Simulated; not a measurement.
# Strength of the C–H bond: C3H5F2 → C3H4F2 + H

Species: C3H5F2 `C[C](F)CF`, doublet; C3H4F2 `C/C(F)=C\F`, singlet; H atom, doublet. 

Shapes, held fixed at every level: PBE0-D4/def2-TZVP. Flexible molecules stand in one conformer, not always the lowest. Programs: an electronic-structure code. The zero-point and thermal change to 298 K, harmonic and unscaled (PBE0-D4/def2-TZVP), is -22.6 kJ/mol.

| level | kind | ΔH(298 K) (kJ/mol) | less CCSD(T)/CBS estimate |
| --- | --- | --- | --- |
| HF/def2-TZVPP | Hartree–Fock | +159.7 | -2.0 |
| B3LYP-D4/def2-TZVPP | global hybrid | +170.7 | +9.0 |
| wB97X-V/def2-TZVPP | range-separated hybrid | +171.7 | +10.0 |
| MP2/def2-SVP | perturbation theory | +134.6 | -27.1 |
| CCSD(T)/def2-SVP | coupled cluster or CI | +148.8 | -12.9 |
| CCSD(T)/def2-TZVPP | coupled cluster or CI | +159.7 | -2.0 |
| CCSD/def2-TZVPP | coupled cluster or CI | +167.1 | +5.4 |
| CCSD(T)/CBS estimate | coupled cluster or CI | +161.7 | 0.0 |

The highest level, CCSD(T)/CBS estimate, gives ΔH(298 K) = +161.7 kJ/mol; the levels span +134.6 to +171.7. A fragment pairs its electrons up again, so this isn't a typical strength of such a bond. The column of differences is taken from that level and isn't an error. No measured value is set beside it here. Open shells run unrestricted unless RO is named. The CBS estimate extrapolates MP2 from def2-TZVPP and def2-QZVPP and adds CCSD(T) − MP2 in the triple-zeta set, cores frozen.

Time and hardware: 14 of the runs behind this (inputs of 9 to 11 atoms) needed 2.8 s to 9.5 min of wall time each (median 7.5 s), on 2 to 4 threads of Intel Xeon Platinum 8488C (where recorded). Some hosts were shared with other jobs. The program was a development build.
